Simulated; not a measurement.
The input (input.yaml):

```yaml
crystal:
  periodic: [false, false, false]
  atoms:
    - { symbol: B, position_ang: [-0.981173, 0.211605, -0.677885] }
    - { symbol: "N", position_ang: [0.908336, 0.458321, 1.435677] }
    - { symbol: C, position_ang: [-0.254152, -0.832831, -1.233414] }
    - { symbol: H, position_ang: [0.49551, -0.347396, 0.969328] }
    - { symbol: H, position_ang: [-1.714167, 1.059194, -0.306267] }
    - { symbol: H, position_ang: [1.226084, 1.141243, 0.7561] }
    - { symbol: H, position_ang: [0.245155, 0.878675, 2.078023] }
    - { symbol: H, position_ang: [-0.691135, -1.441009, -2.036852] }
    - { symbol: H, position_ang: [0.765642, -1.127901, -0.984711] }
basis:
  gaussian: { orbitals: def2-SVPD }
hamiltonian:
  xc: b3lyp
  dispersion: d4
relax:
  f_tol: 0.03
  max_steps: 50
output:
  orbitals: {}
```

Launched with:

```bash
$ dft run input.yaml --threads 2 --pin off --max-ram 3072MiB --backend cpu --events-out ev --progress --plain --runs-dir out
```

Hardware: 2 threads of Intel(R) Xeon(R) Platinum 8488C (Sapphire Rapids), on a shared host.

Task: Roughly how long does this run take, and how much memory?

Result: 43 s, with a peak of 0.2 GiB, for 25 ionic steps.
